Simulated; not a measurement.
Reaction: CH3Cl (chloromethane, SMILES CCl) → CH2Cl (SMILES [CH2]Cl, doublet) + H (doublet) (the C-H bond breaks)
Each species at its own B3LYP-D3(BJ)/def2-TZVP minimum.

Wanted: bond dissociation energy (0 K, harmonic B3LYP-D3(BJ) zero-point energies), in kcal/mol. Radicals and triplets start from unrestricted determinants; spin-orbit coupling is neglected. CBS(X,Y): correlation extrapolated as X^-3, Hartree-Fock from the larger set (Q,5: extrapolated as (X+1)exp(-9√X)). A bracket is a step between two methods taken in the basis named. The functionals are non-relativistic, so their misses hold any scalar relativity. Double hybrids freeze cores in their MP2 part. 'core' is core correlation in cc-pwCVTZ (1s frozen past Ne), 'X2C' scalar relativity in cc-pVTZ-DK, both at CCSD(T). Where a partner has so few electrons that a lower coupled-cluster level is exact, that level stands in.

CCSD(T)/CBS(cc-pV(Q+d)Z,cc-pV(5+d)Z) + [CCSDT(Q) - CCSD(T)]/cc-pV(T+d)Z + core + X2C gives 97.4 kcal/mol.

Task: How far off this value is PBE/def2-TZVPD, in which direction, and which of these levels come nearer: r2SCAN/def2-TZVPD, PBE0/def2-TZVPD, B2PLYP/def2-TZVPD, CCSD(T)/CBS(cc-pV(Q+d)Z,cc-pV(5+d)Z) + core + X2C?

Result: PBE gives 92.7 kcal/mol, 4.7 kcal/mol below it. Differences of the others: r2SCAN/def2-TZVPD -5.7; PBE0/def2-TZVPD -4.3; B2PLYP/def2-TZVPD -2.4; CCSD(T)/CBS(cc-pV(Q+d)Z,cc-pV(5+d)Z) + core + X2C 0.2 kcal/mol. Nearer than PBE: PBE0/def2-TZVPD, B2PLYP/def2-TZVPD, CCSD(T)/CBS(cc-pV(Q+d)Z,cc-pV(5+d)Z) + core + X2C.
